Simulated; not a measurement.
## Molecular dynamics of BClH₆Si

Input:

```yaml
crystal:
  periodic: [false, false, false]
  atoms:
    - { symbol: B, position_ang: [0.238347, 0.468733, -0.038223] }
    - { symbol: H, position_ang: [-0.400855, -0.551749, 1.384926] }
    - { symbol: Cl, position_ang: [1.641971, -0.437936, -0.65069] }
    - { symbol: H, position_ang: [-0.860174, 0.111259, -0.426513] }
    - { symbol: Si, position_ang: [0.514243, 2.367651, 0.635124] }
    - { symbol: H, position_ang: [1.755044, 2.509522, 1.47867] }
    - { symbol: H, position_ang: [0.669431, 3.259311, -0.5712] }
    - { symbol: H, position_ang: [-0.661412, 2.868381, 1.436643] }
    - { symbol: H, position_ang: [0.111004, -0.071173, 1.746165] }
basis:
  gaussian: { orbitals: def2-SVP }
hamiltonian:
  xc: pbe
  dispersion: d4
md:
  timestep: 0.5
  n_steps: 200
  ensemble: nve
  temperature: 300.0
  initial_velocities: maxwell_boltzmann
  seed: 10245
```

Run as:

```bash
$ dft run input.yaml --threads 1 --pin off --max-ram 2048MiB --backend cpu --events-out ev --progress --plain --runs-dir out
```

It starts at the highest image of a converged band, a first-order saddle point between two minima.

Output, in part (step lines, the closing report, with atoms numbered from 0):

```
md step     0: t =     0.00 fs  T =   300.0 K  F+E_penalty+E_count = -21155.93840594 eV  E_kin = 0.271446 eV  conserved = -21155.66695994 eV  (23 SCF iters)
[... lines left out ...]
Total energy: -21155.91361922 eV, -777.4654855132 hartree
Atom 0 at     0.341988     0.687802    -0.471527 Å, force    -0.239637    -0.508102     0.140761 eV/Å
Atom 1 at    -1.859981    -1.321004     3.983765 Å, force     0.404928    -0.157007     0.147001 eV/Å
Atom 2 at     1.673968    -0.458150    -0.640523 Å, force    -0.143999     0.234460    -0.044463 eV/Å
Atom 3 at    -0.755767     0.268749    -0.859983 Å, force     0.400062     0.273819     0.000054 eV/Å
Atom 4 at     0.530688     2.393565     0.601892 Å, force     0.355048    -0.148507     0.174514 eV/Å
Atom 5 at     1.933721     2.769001     1.004571 Å, force     0.067291     0.011465    -0.267324 eV/Å
Atom 6 at    -0.145236     3.562874    -0.044943 Å, force    -0.130388     0.108179     0.022157 eV/Å
Atom 7 at    -0.083268     2.077817     1.942535 Å, force    -0.310540     0.025289    -0.021747 eV/Å
Atom 8 at    -1.171365    -1.592336     4.237958 Å, force    -0.402764     0.160404    -0.150954 eV/Å
Dipole moment:    -0.040861     0.007354    -0.054740 e Å
```

The steps, from the saved trajectory:

| time (fs) | T (K) | potential energy less start (eV) | conserved less start (meV/atom) |
| --- | --- | --- | --- |
| 0 | 300 | 0.000 | 0.00 |
| 3 | 255 | 0.041 | 0.02 |
| 6 | 184 | 0.105 | 0.03 |
| 9 | 134 | 0.150 | 0.03 |
| 12 | 139 | 0.146 | 0.03 |
| 15 | 196 | 0.094 | 0.03 |
| 18 | 242 | 0.053 | 0.03 |
| 21 | 260 | 0.037 | 0.02 |
| 24 | 247 | 0.048 | 0.02 |
| 27 | 237 | 0.057 | 0.05 |
| 30 | 281 | 0.017 | 0.03 |
| 33 | 316 | -0.014 | 0.01 |
| 36 | 326 | -0.023 | 0.01 |
| 39 | 305 | -0.004 | 0.02 |
| 42 | 246 | 0.049 | 0.04 |
| 45 | 230 | 0.064 | 0.02 |
| 48 | 227 | 0.066 | 0.02 |
| 51 | 253 | 0.043 | 0.03 |
| 54 | 292 | 0.007 | 0.03 |
| 57 | 301 | 0.000 | 0.02 |
| 60 | 296 | 0.004 | 0.01 |
| 63 | 272 | 0.025 | 0.02 |
| 66 | 239 | 0.055 | 0.04 |
| 69 | 246 | 0.050 | 0.03 |
| 72 | 257 | 0.039 | 0.02 |
| 75 | 276 | 0.022 | 0.02 |
| 78 | 294 | 0.006 | 0.02 |
| 81 | 265 | 0.032 | 0.04 |
| 84 | 242 | 0.053 | 0.02 |
| 87 | 211 | 0.080 | 0.02 |
| 90 | 205 | 0.086 | 0.03 |
| 93 | 236 | 0.058 | 0.03 |
| 96 | 262 | 0.035 | 0.03 |
| 99 | 275 | 0.023 | 0.02 |

The run went to its last step. The conserved energy stayed within 0.051 meV per atom of its start (net change 0.026 meV per atom), so the integration is sound. A run of 0.1 ps of so small a system gives no equilibrium averages. The orbitals stay closed-shell, which can raise the energy where a bond breaks towards radicals; this wasn't checked here.

Between its relaxed ends the band would form H2–H9 and break B1–H2, B1–H9, Si5–H9. These pairs go: H2–H9 0.79 → 0.78 Å, B1–H2 1.86 → 5.36 Å, B1–H9 1.87 → 5.45 Å, Si5–H9 2.71 → 5.66 Å. In the last frame they stand as after the step (other bonds may differ from the relaxed reactants and products). It ends as BClH4Si + H2. Pairs count as bonded within 1.25 times the sum of covalent radii (0.12 Å more for H–H).

Last frame:

```xyz
9
Properties=species:S:1:pos:R:3
B 0.342 0.688 -0.471
H -1.860 -1.321 3.984
Cl 1.674 -0.458 -0.640
H -0.756 0.269 -0.860
Si 0.531 2.394 0.602
H 1.934 2.769 1.005
H -0.145 3.563 -0.045
H -0.083 2.078 1.942
H -1.171 -1.592 4.238
```

The run took 6.7 min on 1 thread of Arm Neoverse V1 (shared host), peak memory 0.16 GiB.
